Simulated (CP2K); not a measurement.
# C2F2 (SMILES FC#CF) at r2SCAN/cc-pVTZ

Aim: the vertical singlet–triplet gap of C2F2 at r2SCAN/cc-pVTZ, from 2 runs. 

The calculation is run with CP2K 2026.2.

2 further runs of the same task are left out: 2 that didn't finish.

## (1) The molecule

The species is C2F2 (4 atoms), meant as a singlet with charge 0. As SMILES, `FC#CF`. The shape is that of a PBE0-D4/def2-TZVP optimisation.

Bond lengths: F1–C2 1.277 Å, C2–C3 1.184 Å, C3–F4 1.277 Å. Angles: F1–C2–C3 180.0°, C2–C3–F4 180.0°.

## (2) The energy at r2SCAN/cc-pVTZ

molecule.xyz

```xyz
4

F     -0.136400     0.128000     1.852800
C     -0.033700     0.030200     0.583200
C      0.061400    -0.060400    -0.593400
F      0.164100    -0.158200    -1.863000
```

molecule.inp

```
&global
  project molecule
  run_type ENERGY
  print_level MEDIUM
&end global

&force_eval
  method QS
  &dft
    basis_set_file_name ./cc_pvtz.basis
    potential_file_name POTENTIAL
    &qs
      method GAPW
      eps_default 1.0E-10
    &end qs
    # real-space grids
    &mgrid
      cutoff 280
      rel_cutoff 50
      ngrids 4
    &end mgrid
    &poisson
      periodic NONE
      poisson_solver MULTIPOLE
    &end poisson
    # self-consistent field
    &scf
      scf_guess ATOMIC
      eps_scf 1.0E-06
      max_scf 40
      &ot
        minimizer CG
        preconditioner FULL_ALL
      &end ot
      &outer_scf
        eps_scf 1.0E-06
        max_scf 8
      &end outer_scf
    &end scf
    &xc
      &xc_functional
        &mgga_x_r2scan
        &end mgga_x_r2scan
        &mgga_c_r2scan
        &end mgga_c_r2scan
      &end xc_functional
    &end xc
    &print
      &moments
        periodic F
        reference COM
        max_moment 1
      &end moments
      &mo_cubes
        nlumo 1
        nhomo -1
        write_cube F
      &end mo_cubes
      &lowdin ON
      &end lowdin
      &hirshfeld OFF
      &end hirshfeld
    &end print
  &end dft
  &subsys
    # box in angstrom
    &cell
      abc 7.3 7.3 10.7
      periodic NONE
    &end cell
    &topology
      coord_file_name molecule.xyz
      coord_file_format XYZ
      &center_coordinates
      &end center_coordinates
    &end topology
    &kind F
      basis_set cc-pVTZ
      potential ALL
      lebedev_grid 194
      radial_grid 100
    &end kind
    &kind C
      basis_set cc-pVTZ
      potential ALL
      lebedev_grid 194
      radial_grid 100
    &end kind
  &end subsys
&end force_eval
```

Started as:

```console
OMP_NUM_THREADS=1 cp2k.psmp -i molecule.inp > molecule.out 2>&1
```

The log of the run:

```text
CP2K| version string:                                       CP2K version 2026.2
 CP2K| Input file name                                              molecule.inp

 GLOBAL| Basis set file name                                     ./cc_pvtz.basis
 GLOBAL| Potential file name                                           POTENTIAL
 GLOBAL| Coordinate file name                                       molecule.xyz
 GLOBAL| Method name                                                        CP2K
 GLOBAL| Project name                                                   molecule
 GLOBAL| Run type                                                         ENERGY
 GLOBAL| FFT library                                                       FFTW3
 GLOBAL| Diagonalization library                                       ScaLAPACK
 GLOBAL| Global print level                                               MEDIUM
 GLOBAL| Total number of message passing processes                             1
 GLOBAL| Number of threads for this process                                    1
 GLOBAL| CPU model name                                                  UNKNOWN

 CELL| Volume [angstrom^3]:                                           570.203000
 CELL| Vector a [angstrom]:       7.300     0.000     0.000   |a| =     7.300000
 CELL| Vector b [angstrom]:       0.000     7.300     0.000   |b| =     7.300000
 CELL| Vector c [angstrom]:       0.000     0.000    10.700   |c| =    10.700000
 CELL| Angle (b,c), alpha [degree]:                                    90.000000
 CELL| Angle (a,c), beta  [degree]:                                    90.000000
 CELL| Angle (a,b), gamma [degree]:                                    90.000000
 CELL| Numerically orthorhombic:                                             YES
 CELL| Periodicity                                                          NONE

 GENERATE|  Preliminary Number of Bonds generated:                             0
 GENERATE|  Achieved consistency in connectivity generation.

 PW_GRID| Information for grid number                                          1
 PW_GRID| Cutoff [a.u.]                                                     27.8
 PW_GRID| spherical cutoff:                                                   NO
 PW_GRID|   Bounds   1              0      49                Points:          50
 PW_GRID|   Bounds   2              0      49                Points:          50
 PW_GRID|   Bounds   3              0      49                Points:          50
 PW_GRID| Volume element (a.u.^3)  0.3078E-01     Volume (a.u.^3)      3847.9206
 PW_GRID| Grid span                                                    HALFSPACE

 DFT| Spin restricted Kohn-Sham (RKS) calculation                            RKS
 DFT| Multiplicity                                                             1
 DFT| Number of spin states                                                    1
 DFT| Charge                                                                   0
 DFT| Self-interaction correction (SIC)                                       NO
 DFT| Cutoffs: density                                              1.000000E-10
 DFT|          gradient                                             1.000000E-10
 DFT|          tau                                                  1.000000E-10
 DFT|          cutoff_smoothing_range                               0.000000E+00
 DFT| XC density smoothing                                                  NONE
 DFT| XC derivatives                                                          PW

 FUNCTIONAL| MGGA_X_R2SCAN:
 FUNCTIONAL| {scale=1.000, spin-unpolarized}
 FUNCTIONAL| MGGA_C_R2SCAN:
 FUNCTIONAL| {scale=1.000, spin-unpolarized}

 QS| Method:                                                                GAPW
 QS| Density plane wave grid type                        NON-SPHERICAL FULLSPACE
 QS| Number of grid levels:                                                    4
 QS| Density cutoff [a.u.]:                                                140.0
 QS| Multi grid cutoff [a.u.]: 1) grid level                               140.0
 QS|                           2) grid level                                46.7
 QS|                           3) grid level                                15.6
 QS|                           4) grid level                                 5.2
 QS| Grid level progression factor:                                          3.0
 QS| Relative density cutoff [a.u.]:                                        25.0
 QS| Interaction thresholds: eps_pgf_orb:                                1.0E-05
 QS|                         eps_filter_matrix:                          0.0E+00
 QS|                         eps_core_charge:                            1.0E-12
 QS|                         eps_rho_gspace:                             1.0E-10
 QS|                         eps_rho_rspace:                             1.0E-10
 QS|                         eps_gvg_rspace:                             1.0E-05
 QS|                         eps_ppl:                                    1.0E-02
 QS|                         eps_ppnl:                                   1.0E-07
 QS| GAPW|      One center basis from orbital basis primitives
 QS| GAPW|                   eps_fit:                                    1.0E-04
 QS| GAPW|                   eps_iso:                                    1.0E-12
 QS| GAPW|                   eps_svd:                                    1.0E-08
 QS| GAPW|                   eps_cpc:                                    1.0E-10
 QS| GAPW|   atom-r-grid: quadrature:                                     GC_LOG
 QS| GAPW|      atom-s-grid:  max l :                                          6
[... 180 lines left out ...]
 Energy components [Hartree]           Total Energy ::          -99.083052870535
[... 2 lines left out ...]
                                   Potential Energy ::         -197.810112043056
[... 3 lines left out ...]
                                     Coulomb Energy ::           49.636162421309
[... 31 lines left out ...]
                                        Band Energy ::          -21.262884385085
[... 3 lines left out ...]
                                        Core Energy ::          -50.344819562150
[... 33 lines left out ...]
  Step     Update method      Time    Convergence         Total energy    Change
[... 5 lines left out ...]
  Decoupling Energy:                                              -0.0000720101
[... 5 lines left out ...]
  Decoupling Energy:                                              -0.0000255216
[... 5 lines left out ...]
  Decoupling Energy:                                              -0.0000184129
[... 5 lines left out ...]
  Decoupling Energy:                                              -0.0000024351
[... 5 lines left out ...]
  Decoupling Energy:                                              -0.0000064426
[... 5 lines left out ...]
  Decoupling Energy:                                              -0.0000157313
[... 5 lines left out ...]
  Decoupling Energy:                                              -0.0000222855
[... 5 lines left out ...]
  Decoupling Energy:                                              -0.0000243771
[... 5 lines left out ...]
  Decoupling Energy:                                              -0.0000212889
[... 5 lines left out ...]
  Decoupling Energy:                                              -0.0000167102
[... 5 lines left out ...]
  Decoupling Energy:                                              -0.0000163349
[... 5 lines left out ...]
  Decoupling Energy:                                              -0.0000169445
[... 5 lines left out ...]
  Decoupling Energy:                                              -0.0000167281
[... 5 lines left out ...]
  Decoupling Energy:                                              -0.0000159232
[... 5 lines left out ...]
  Decoupling Energy:                                              -0.0000158632
[... 5 lines left out ...]
  Decoupling Energy:                                              -0.0000161542
[... 5 lines left out ...]
  Decoupling Energy:                                              -0.0000163691
[... 5 lines left out ...]
  Decoupling Energy:                                              -0.0000165661
[... 5 lines left out ...]
  Decoupling Energy:                                              -0.0000165313
[... 5 lines left out ...]
  Decoupling Energy:                                              -0.0000164335
[... 5 lines left out ...]
  Decoupling Energy:                                              -0.0000163805
[... 5 lines left out ...]
  Decoupling Energy:                                              -0.0000163451
[... 5 lines left out ...]
  Decoupling Energy:                                              -0.0000163492
[... 5 lines left out ...]
  Decoupling Energy:                                              -0.0000163663
[... 5 lines left out ...]
  Decoupling Energy:                                              -0.0000163656
[... 5 lines left out ...]
  Decoupling Energy:                                              -0.0000163651
[... 16 lines left out ...]
  Hartree energy:                                              44.29037861142354
[... 7 lines left out ...]
  outer SCF iter =    1 RMS gradient =   0.96E-05 energy =       -275.7248510535
[... 10 lines left out ...]
  Step     Update method      Time    Convergence         Total energy    Change
  ------------------------------------------------------------------------------
  Decoupling Energy:                                              -0.0000163673
     1 OT CG       0.15E+00    2.4     0.00000949      -275.7248510680 -1.45E-08
  Decoupling Energy:                                              -0.0000163676
     - OT LS       0.25E+00    0.6                     -275.7248510849
  Decoupling Energy:                                              -0.0000163678
     2 OT CG       0.25E+00    1.2     0.00000246      -275.7248510876 -1.96E-08
  Decoupling Energy:                                              -0.0000163652
     - OT LS       0.82E-01    0.6                     -275.7248510864
  Decoupling Energy:                                              -0.0000163670
     3 OT CG       0.82E-01    1.2     0.00000094      -275.7248510880 -3.77E-10

  *** SCF run converged in     3 steps ***

  Electronic density on regular grids:        -22.1833717265        7.8166282735
  Core density on regular grids:               30.0000000000        0.0000000000
  Hard and soft densities (Lebedev):          -48.3835988206      -40.5669710275
  Total Rho_soft + Rho1_hard - Rho1_soft      -29.9999995196
  Total charge density (r-space):               0.0000004804
  Total Rho_soft + Rho0_soft (g-space):         0.0000002805

  Overlap energy of the core charge distribution:               0.00009284361516
  Self energy of the core charge distribution:               -267.35227260769875
  Core Hamiltonian energy:                                    -23.97154628056077
  Hartree energy:                                              44.29028706075248
  Exchange-correlation energy:                                -12.65811320717461

  GAPW| Exc from hard and soft atomic rho1:                   -18.93357740950090
  GAPW| local Eh = 1 center integrals:                          2.90027851255301

  Total energy:                                              -275.72485108801436

  outer SCF iter =    2 RMS gradient =   0.94E-06 energy =       -275.7248510880
  outer SCF loop converged in   2 iterations or   84 steps

 !-----------------------------------------------------------------------------!
                     Mulliken Population Analysis

 #  Atom  Element  Kind  Atomic population                           Net charge
       1     F        1          9.066491                             -0.066491
       2     C        2          5.933503                              0.066497
       3     C        2          5.933517                              0.066483
       4     F        1          9.066489                             -0.066489
 # Total charge                             30.000000                 -0.000000

 !-----------------------------------------------------------------------------!

 LOWDIN POPULATION ANALYSIS

 #  Atom  Element  Kind  Atomic population                           Net charge
       1     F        1          8.781448                              0.218552
       2     C        2          6.218552                             -0.218552
       3     C        2          6.218552                             -0.218552
       4     F        1          8.781447                              0.218553
 # Total charge                             30.000000                 -0.000000

 ELECTRIC/MAGNETIC MOMENTS
  Reference Point [Bohr]              6.89750039      6.89750039     10.11003481
  Charges
    Electronic=    -30.00000000    Core=    30.00000000    Total=    -0.00000000
  Dipoles are based on the traditional operator.
  Dipole moment [Debye]
    X= -0.8857652E-05 Y= -0.1177077E-04 Z= -0.6979020E-05  Total=      0.0000163

  Eigenvalues of the occupied subspace spin            1
 ---------------------------------------------
     -24.57133923    -24.57133479    -10.13283745    -10.13022187
      -1.26134531     -1.26010350     -0.75278618     -0.61094618
      -0.57944250     -0.49017120     -0.49016964     -0.46808078
      -0.46807928     -0.25587035     -0.25586950
 Fermi Energy [eV] :   -6.962563

  Using OT eigensolver for additional unoccupied orbitals spin            1
  Lowest Eigenvalues of the unoccupied subspace spin            1
 -----------------------------------------------------
 WARNING : did not converge in ot_eigensolver
 number of iterations          299  exceeded maximum
 current gradient / target gradient   1.0351307951079780E-004  /    1.0000000000000001E-005
       0.00635881

 HOMO - LUMO gap [eV] :    7.135595

 ENERGY| Total FORCE_EVAL ( QS ) energy [hartree]           -275.724851088014361

 MEMORY| Estimated peak process memory [MiB]                                 414

 -------------------------------------------------------------------------------
 ----                             MULTIGRID INFO                            ----
 -------------------------------------------------------------------------------
 count for grid        1:          52011          cutoff [a.u.]          140.00
 count for grid        2:           5447          cutoff [a.u.]           46.67
 count for grid        3:           1548          cutoff [a.u.]           15.56
 count for grid        4:             28          cutoff [a.u.]            5.19
 total gridlevel count  :          59034

 -------------------------------------------------------------------------------
 -                                                                             -
 -                                T I M I N G                                  -
 -                                                                             -
 -------------------------------------------------------------------------------
 SUBROUTINE                       CALLS  ASD         SELF TIME        TOTAL TIME
                                MAXIMUM       AVERAGE  MAXIMUM  AVERAGE  MAXIMUM
 CP2K                                 1  1.0    0.006    0.006   78.663   78.663
 qs_energies                          1  2.0    0.000    0.000   78.433   78.433
 scf_env_do_scf                       1  3.0    0.000    0.000   77.030   77.030
 scf_env_do_scf_inner_loop           84  4.0    0.007    0.007   74.876   74.876
 qs_ks_update_qs_env                 86  5.0    0.001    0.001   64.138   64.138
 rebuild_ks_matrix                   84  6.0    0.000    0.000   64.132   64.132
 qs_ks_build_kohn_sham_matrix        84  7.0    0.012    0.012   64.132   64.132
 calculate_vxc_atom                  84  8.0    3.680    3.680   27.528   27.528
 qs_vxc_create                       84  8.0    0.002    0.002   24.141   24.141
 xc_functional_eval                1512 10.1    0.008    0.008   21.287   21.287
 libxc_lda_eval                    1512 11.1   21.259   21.259   21.278   21.278
 xc_rho_set_and_dset_create          84 10.0    0.137    0.137   20.090   20.090
 fft_wrap_pw1pw2                   1745  9.7    0.027    0.027   18.161   18.161
 fft_wrap_pw1pw2_140                977 11.2    0.170    0.170   17.372   17.372
 xc_vxc_pw_create                    43  9.0    0.128    0.128   15.498   15.498
 -------------------------------------------------------------------------------

 -------------------------------------------------------------------------------
```

Run time: 79 s. Hardware: 1 thread of Arm Neoverse V1, shared host; peak memory 0.41 GiB.

(Part 1 of 2 ends here.)
